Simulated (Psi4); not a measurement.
# C2F4 (tetrafluoroethylene): TPSS/pcseg-1

Aim: the vertical ionisation energy of C2F4 (tetrafluoroethylene) at TPSS/pcseg-1, from 2 runs. The job is set up through a Python script.

The calculation is run with Psi4 1.11.

## 1. Starting point

The species is C2F4 (6 atoms), meant as a singlet with charge 0. SMILES: `FC(F)=C(F)F`. The coordinates come from a PBE0-D4/def2-TZVP relaxation.

Bond lengths: F1–C2 1.310 Å, C2–F3 1.310 Å, C2–C4 1.320 Å, C4–F5 1.310 Å, C4–F6 1.310 Å. Angles: F1–C2–F3 113.3°, F1–C2–C4 123.4°, F3–C2–C4 123.4°, C2–C4–F5 123.4°, C2–C4–F6 123.4°, F5–C4–F6 113.3°.

## 2. A single-point energy at TPSS/pcseg-1

File run.py:

```python
import psi4

psi4.set_memory('1600 MB')
psi4.set_num_threads(1)
psi4.set_output_file('run.log', False)

molecule = psi4.geometry("""
0 1
F      1.169200    -1.134500    -0.708000
C      0.202500    -0.640200     0.025700
F     -0.337500    -1.520600     0.832300
C     -0.188400     0.618800    -0.041100
F      0.351500     1.499300    -0.847600
F     -1.155200     1.113100     0.692600
symmetry c1
""")

options = {'reference': 'rks', 'puream': True, 'scf_type': 'pk', 'dft_radial_points': 99, 'dft_spherical_points': 590}
psi4.set_options(options)

E, wfn = psi4.energy('tpss/pcseg-1', molecule=molecule, return_wfn=True)
print(f'tpss/pcseg-1 energy: {E:.10f} Eh')
```

Launch:

```console
python run.py
```

run.log:

```text
[...]
  Running in c1 symmetry.
[...]
  Nuclear repulsion =  245.555220689731556
[...]
  Multiplicity = 1
[...]
  Nalpha       = 24
  Nbeta        = 24
[...]
    Number of basis functions: 84
[...]
   @RKS iter   1:  -475.37970358667337    6.76397e-02   5.36738e-03 DIIS/ADIIS
[...]
   @RKS iter   7:  -475.46276469085876   -4.43356e-09   3.31125e-07 DIIS
[...]
    Orbital Energies [Eh]
    ---------------------
    Doubly Occupied:
       1A    -24.462364     2A    -24.462318     3A    -24.462305
       4A    -24.462277     5A    -10.166244     6A    -10.165500
       7A     -1.250906     8A     -1.237119     9A     -1.194473
      10A     -1.183791    11A     -0.759104    12A     -0.619092
      13A     -0.576631    14A     -0.571122    15A     -0.528633
      16A     -0.514621    17A     -0.469097    18A     -0.440568
      19A     -0.416448    20A     -0.410958    21A     -0.407734
      22A     -0.405955    23A     -0.387603    24A     -0.226955
[...]
  @RKS Final Energy:  -475.46276469085876
   => Energetics <=
    Nuclear Repulsion Energy =            245.5552206897315557
    One-Electron Energy =               -1146.4272269196776506
    Two-Electron Energy =                 478.1406717379571774
    DFT Exchange-Correlation Energy =     -52.7314301988698162
    Empirical Dispersion Energy =           0.0000000000000000
    VV10 Nonlocal Energy =                  0.0000000000000000
    Total Energy =                       -475.4627646908587622
[...]
 Multipole Moments:
 ------------------------------------------------------------------------------------
     Multipole            Electronic (a.u.)      Nuclear  (a.u.)        Total (a.u.)
 ------------------------------------------------------------------------------------
 L = 1.  Multiply by 2.5417464519 to convert [e a0] to [Debye]
 Dipole X            :          0.0000932            0.0000453            0.0001385
 Dipole Y            :          0.0000515           -0.0000226            0.0000289
 Dipole Z            :         -0.0001114           -0.0000226           -0.0001340
 Magnitude           :                                                    0.0001949
[...]
```

Standard output:

```text
tpss/pcseg-1 energy: -475.4627646909 Eh
```

Run time: 23 s. Hardware: 1 thread of Intel Xeon Platinum 8223CL at 3.00GHz (Skylake/Cascade Lake), shared host; peak memory 0.86 GiB.

## 3. The doublet cation at the same level

File job.py:

```python
import psi4

psi4.set_memory('1600 MB')
psi4.set_num_threads(1)
psi4.set_output_file('output.dat', False)

molecule = psi4.geometry("""
1 2
F      1.169200    -1.134500    -0.708000
C      0.202500    -0.640200     0.025700
F     -0.337500    -1.520600     0.832300
C     -0.188400     0.618800    -0.041100
F      0.351500     1.499300    -0.847600
F     -1.155200     1.113100     0.692600
symmetry c1
""")

options = {'basis': 'pcseg-1', 'reference': 'uks', 'puream': True, 'scf_type': 'pk', 'dft_radial_points': 99, 'dft_spherical_points': 590, 'maxiter': 100}
psi4.set_options(options)

result = psi4.energy('TPSS', molecule=molecule)
print(f'TPSS energy: {result:.10f} Eh')
for k, v in sorted(psi4.core.scalar_variables().items()):
    print(f'{k:45s} {v:18.10f}')
```

Launch:

```console
python job.py
```

output.dat:

```text
[...]
  Running in c1 symmetry.
[...]
  Nuclear repulsion =  245.555220689731556
[...]
  Multiplicity = 2
[...]
  Nalpha       = 24
  Nbeta        = 23
[...]
    Number of basis functions: 84
[...]
   @UKS iter   1:  -475.07293824617619    3.74405e-01   3.06059e-03 DIIS/ADIIS
[...]
   @UKS iter   9:  -475.09522750925106   -1.75395e-08   1.77723e-07 DIIS
[...]
   @S^2 Observed:                7.516531456E-01
[...]
    Orbital Energies [Eh]
    ---------------------
    Alpha Occupied:
       1A    -24.761822     2A    -24.761780     3A    -24.761760
       4A    -24.761741     5A    -10.512921     6A    -10.512185
       7A     -1.546023     8A     -1.529747     9A     -1.486323
      10A     -1.474743    11A     -1.095455    12A     -0.904967
      13A     -0.867197    14A     -0.860428    15A     -0.821952
      16A     -0.812735    17A     -0.762819    18A     -0.719219
      19A     -0.705074    20A     -0.699808    21A     -0.692376
      22A     -0.685449    23A     -0.666128    24A     -0.551470
    Alpha Virtual:
      25A     -0.333485    26A     -0.277824    27A     -0.221581
[...]
  @UKS Final Energy:  -475.09522750925106
   => Energetics <=
    Nuclear Repulsion Energy =            245.5552206897315557
    One-Electron Energy =               -1132.3859390549887394
    Two-Electron Energy =                 464.0109138211004733
    DFT Exchange-Correlation Energy =     -52.2754229650943216
    Empirical Dispersion Energy =           0.0000000000000000
    VV10 Nonlocal Energy =                  0.0000000000000000
    Total Energy =                       -475.0952275092510604
  UHF NO Occupations:
  HONO-2 :   22  A 1.9998178
  HONO-1 :   23  A 1.9997487
[...]
 Multipole Moments:
 ------------------------------------------------------------------------------------
     Multipole            Electronic (a.u.)      Nuclear  (a.u.)        Total (a.u.)
 ------------------------------------------------------------------------------------
 L = 1.  Multiply by 2.5417464519 to convert [e a0] to [Debye]
 Dipole X            :          0.0001456            0.0000453            0.0001908
 Dipole Y            :         -0.0000652           -0.0000226           -0.0000879
 Dipole Z            :         -0.0001069           -0.0000226           -0.0001295
 Magnitude           :                                                    0.0002468
[...]
```

The script printed:

```text
TPSS energy: -475.0952275093 Eh
CURRENT ENERGY                                   -475.0952275093
CURRENT REFERENCE ENERGY                         -475.0952275093
DD SOLVATION ENERGY                                 0.0000000000
DFT FUNCTIONAL TOTAL ENERGY                      -475.0952275093
DFT TOTAL ENERGY                                 -475.0952275093
DFT VV10 ENERGY                                     0.0000000000
DFT XC ENERGY                                     -52.2754229651
GRID ELECTRONS ALPHA                               23.9999998471
GRID ELECTRONS BETA                                22.9999998456
GRID ELECTRONS TOTAL                               46.9999996927
NUCLEAR REPULSION ENERGY                          245.5552206897
ONE-ELECTRON ENERGY                             -1132.3859390550
PCM POLARIZATION ENERGY                             0.0000000000
PE ENERGY                                           0.0000000000
SCF ITERATION ENERGY                             -475.0952275093
SCF ITERATIONS                                      9.0000000000
SCF TOTAL ENERGY                                 -475.0952275093
TWO-ELECTRON ENERGY                               464.0109138211
XC GRID RADIAL POINTS                              99.0000000000
XC GRID SPHERICAL POINTS                          590.0000000000
XC GRID TOTAL POINTS                           334098.0000000000
```

Run time: 43 s. Hardware: 1 thread of Intel Xeon Platinum 8223CL at 3.00GHz (Skylake/Cascade Lake), shared host; peak memory 0.86 GiB.

## 4. Results

Level: TPSS/pcseg-1.

```
                                          quantity          value
                        singlet C2F4: total energy  -475.46276 Eh
                       singlet C2F4: dipole moment         0.00 D
                         singlet C2F4: HOMO energy       -6.18 eV
                         singlet C2F4: LUMO energy       -0.10 eV
                       singlet C2F4: HOMO–LUMO gap        6.08 eV
                      doublet cation: total energy  -475.09523 Eh
doublet cation: HOMO energy (highest over α and β)      -15.01 eV
 doublet cation: LUMO energy (lowest over α and β)      -13.80 eV
                              doublet cation: ⟨S²⟩          0.752
vertical ionisation energy (to the doublet cation)      10.001 eV
```

The vertical ionisation energy comes to 10.00 eV (231 kcal/mol). The negative HOMO energy of the first species, 6.18 eV, lies 3.83 eV below that difference.
